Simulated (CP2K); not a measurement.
**HF/STO-3G run of CH3NO (formamide)**

Aim: the vertical ionisation energy of CH3NO (formamide) at HF/STO-3G, from 2 runs. 

The results are computed with CP2K 2026.2.

3 further runs of the same task are left out: 3 that didn't finish.

**1. Starting point**

CH3NO has 6 atoms, charge 0, and is taken as a singlet. SMILES: `NC=O`. Geometry: relaxed at PBE0-D4/def2-TZVP. This is one conformer, not always the lowest.

Bond lengths: N1–C2 1.351 Å, C2–O3 1.206 Å, N1–H4 1.006 Å, N1–H5 1.003 Å, C2–H6 1.107 Å. Angles: N1–C2–O3 125.0°, N1–C2–H6 112.3°, O3–C2–H6 122.7°, C2–N1–H4 119.3°, C2–N1–H5 121.3°, H4–N1–H5 119.4°.

**2. A single-point energy at HF/STO-3G**

qs.inp reads:

```
&GLOBAL
    PROJECT qs
    RUN_TYPE ENERGY
    PRINT_LEVEL MEDIUM
&END GLOBAL

&FORCE_EVAL
    METHOD Quickstep
    &DFT
        BASIS_SET_FILE_NAME ./sto_3g.basis
        POTENTIAL_FILE_NAME POTENTIAL
        &QS
            METHOD GAPW
            EPS_DEFAULT 1.0E-10
        &END QS
        &MGRID
            CUTOFF 280
            REL_CUTOFF 50
            NGRIDS 4
        &END MGRID
        &POISSON
            PERIODIC NONE
            POISSON_SOLVER MULTIPOLE
        &END POISSON
        &SCF
            SCF_GUESS ATOMIC
            EPS_SCF 1.0E-06
            MAX_SCF 50
            &OT
                MINIMIZER DIIS
                PRECONDITIONER FULL_SINGLE_INVERSE
            &END OT
            &OUTER_SCF
                EPS_SCF 1.0E-06
                MAX_SCF 5
            &END OUTER_SCF
        &END SCF
        &XC
            &XC_FUNCTIONAL NONE
            &END XC_FUNCTIONAL
            &HF
                FRACTION 1
                &SCREENING
                    EPS_SCHWARZ 1.0E-10
                &END SCREENING
                &MEMORY
                    MAX_MEMORY 1050
                &END MEMORY
            &END HF
        &END XC
        &PRINT
            &MOMENTS
                PERIODIC F
                REFERENCE COM
                MAX_MOMENT 1
            &END MOMENTS
            &MO_CUBES
                NLUMO 3
                NHOMO -1
                WRITE_CUBE F
            &END MO_CUBES
            &LOWDIN ON
            &END LOWDIN
            &HIRSHFELD OFF
            &END HIRSHFELD
        &END PRINT
    &END DFT
    &SUBSYS
        &CELL
            ABC 9.3 9.4 8.3
            PERIODIC NONE
        &END CELL
        &COORD
            UNIT bohr
            N      0.2564736    -1.1169037    -0.6292977
            C     -0.2536957     1.0613269     0.6003660
            O     -2.3203758     1.7057991     1.3124904
            H     -1.1607076    -2.3277457    -1.0044272
            H      2.0196637    -1.5487439    -1.1763356
            H      1.4586607     2.2262675     0.8972231
        &END COORD
        &TOPOLOGY
            &CENTER_COORDINATES
            &END CENTER_COORDINATES
        &END TOPOLOGY
        &KIND N
            BASIS_SET STO-3G
            POTENTIAL ALL
            LEBEDEV_GRID 194
            RADIAL_GRID 100
        &END KIND
        &KIND C
            BASIS_SET STO-3G
            POTENTIAL ALL
            LEBEDEV_GRID 194
            RADIAL_GRID 100
        &END KIND
        &KIND O
            BASIS_SET STO-3G
            POTENTIAL ALL
            LEBEDEV_GRID 194
            RADIAL_GRID 100
        &END KIND
        &KIND H
            BASIS_SET STO-3G
            POTENTIAL ALL
            LEBEDEV_GRID 194
            RADIAL_GRID 100
        &END KIND
    &END SUBSYS
&END FORCE_EVAL
```

Launch:

```console
OMP_NUM_THREADS=1 cp2k.psmp qs.inp > qs.out
```

Output:

```text
CP2K| version string:                                       CP2K version 2026.2
[...]
 GLOBAL| Method name                                                        CP2K
[...]
 GLOBAL| Run type                                                         ENERGY
[...]
 DFT| Spin restricted Kohn-Sham (RKS) calculation                            RKS
 DFT| Multiplicity                                                             1
[...]
 DFT| Charge                                                                   0
[...]
 QS| Method:                                                                GAPW
[...]
 QS| Density cutoff [a.u.]:                                                140.0
[...]
 QS| Relative density cutoff [a.u.]:                                        25.0
[...]
                             - Atoms:                                          6
[...]
                             - Spherical basis functions:                     18
[...]
 Number of electrons:                                                         24
[...]
     1 OT DIIS     0.80E-01    0.5     1.16400590      -157.3834926283 -1.57E+02
[...]
    44 OT DIIS     0.80E-01    0.2     0.00000100      -166.6847681475 -9.72E-12
  *** SCF run converged in    44 steps ***
[...]
  Overlap energy of the core charge distribution:               0.00000344191292
  Self energy of the core charge distribution:               -154.05386546671252
  Core Hamiltonian energy:                                    -17.65998006285114
  Hartree energy:                                              50.32201008429948
  Exchange-correlation energy:                                  0.00000000000000
  Hartree-Fock Exchange energy:                               -21.25840252839518
[...]
                     Mulliken Population Analysis
 #  Atom  Element  Kind  Atomic population                           Net charge
       1     N        1          7.443580                             -0.443580
       2     C        2          5.737281                              0.262719
       3     O        3          8.281545                             -0.281545
       4     H        4          0.790500                              0.209500
       5     H        4          0.794104                              0.205896
       6     H        4          0.952990                              0.047010
 # Total charge                             24.000000                  0.000000
[...]
  Dipole moment [Debye]
    X=  0.2065129E+01 Y= -0.1492909E+01 Z= -0.1156972E+01  Total=      2.7985922
[...]
 HOMO - LUMO gap [eV] :   17.705484
 ENERGY| Total FORCE_EVAL ( QS ) energy [hartree]           -166.684768147463700
[...]
```

It took 32 s on 1 thread of Arm Neoverse V2, shared host; peak memory 0.42 GiB.

**3. The doublet cation**

qs.inp: that of step 2 with these lines changed.

```diff
@@ -1,3 +1,3 @@
 &GLOBAL
-    PROJECT qs
+    PROJECT_NAME qs
     RUN_TYPE ENERGY
@@ -7,3 +7,3 @@
 &FORCE_EVAL
-    METHOD Quickstep
+    METHOD QUICKSTEP
     &DFT
@@ -11,2 +11,5 @@
         POTENTIAL_FILE_NAME POTENTIAL
+        CHARGE 1
+        MULTIPLICITY 2
+        SPIN_POLARIZED T
         &QS
@@ -27,6 +30,6 @@
             EPS_SCF 1.0E-06
-            MAX_SCF 50
+            MAX_SCF 30
             &OT
-                MINIMIZER DIIS
-                PRECONDITIONER FULL_SINGLE_INVERSE
+                MINIMIZER CG
+                PRECONDITIONER FULL_ALL
             &END OT
@@ -57,3 +60,3 @@
             &MO_CUBES
-                NLUMO 3
+                NLUMO 1
                 NHOMO -1
```

Launch:

```console
OMP_NUM_THREADS=1 cp2k.psmp -i qs.inp > qs.out 2>&1
```

Output:

```text
CP2K| version string:                                       CP2K version 2026.2
[...]
 GLOBAL| Method name                                                        CP2K
[...]
 GLOBAL| Run type                                                         ENERGY
[...]
 DFT| Spin unrestricted (spin-polarized) Kohn-Sham calculation               UKS
 DFT| Multiplicity                                                             2
[...]
 DFT| Charge                                                                   1
[...]
 QS| Method:                                                                GAPW
[...]
 QS| Density cutoff [a.u.]:                                                140.0
[...]
 QS| Relative density cutoff [a.u.]:                                        25.0
[...]
                             - Atoms:                                          6
[...]
                             - Spherical basis functions:                     18
[...]
 Number of electrons:                                                         12
[...]
     1 OT CG       0.15E+00    0.5     0.38962397      -155.3938263362 -1.55E+02
[...]
    25 OT CG       0.11E+01    0.2     0.00000098      -166.4630583610 -4.79E-10
  *** SCF run converged in    25 steps ***
[...]
  Overlap energy of the core charge distribution:               0.00000344191292
  Self energy of the core charge distribution:               -154.05386546671252
  Core Hamiltonian energy:                                    -19.11933553490239
  Hartree energy:                                              51.76312908866592
  Exchange-correlation energy:                                  0.00000000000000
  Hartree-Fock Exchange energy:                               -20.74196148334187
[...]
                     Mulliken Population Analysis
 #  Atom  Element  Kind  Atomic population (alpha,beta) Net charge  Spin moment
       1     N        1         3.677961     3.667284    -0.345245     0.010677
       2     C        2         2.721162     2.913228     0.365610    -0.192066
       3     O        3         4.489433     3.413408     0.097158     1.076025
       4     H        4         0.345766     0.342129     0.312105     0.003637
       5     H        4         0.339861     0.334521     0.325617     0.005340
       6     H        4         0.425817     0.329430     0.244753     0.096387
 # Total charge and spin       12.000000    11.000000     1.000000     1.000000
[...]
  Dipole moment [Debye]
    X=  0.2305389E+01 Y= -0.8168592E+00 Z= -0.8475667E+00  Total=      2.5885217
[...]
 HOMO - LUMO gap [eV] :   15.187495
 ENERGY| Total FORCE_EVAL ( QS ) energy [hartree]           -166.463058360962521
[...]
```

Wall time 23 s (1 thread of Arm Neoverse V2, shared host); peak memory 0.44 GiB.

**4. Results**

Level: HF/STO-3G.

```
                                          quantity          value
                       singlet CH3NO: total energy  -166.68477 Eh
                      singlet CH3NO: dipole moment         2.80 D
                        singlet CH3NO: HOMO energy       -8.41 eV
                        singlet CH3NO: LUMO energy        9.30 eV
                      singlet CH3NO: HOMO–LUMO gap       17.71 eV
                      doublet cation: total energy  -166.46306 Eh
doublet cation: HOMO energy (highest over α and β)      -18.51 eV
 doublet cation: LUMO energy (lowest over α and β)       -3.32 eV
                              doublet cation: ⟨S²⟩          0.769
vertical ionisation energy (to the doublet cation)       6.033 eV
```

**Reading.** Removing an electron at fixed nuclei costs 6.03 eV (139 kcal/mol). The negative HOMO energy of the first species, 8.41 eV, lies 2.38 eV above that difference. In a minimal basis such a difference can be off by several eV, whatever the method.
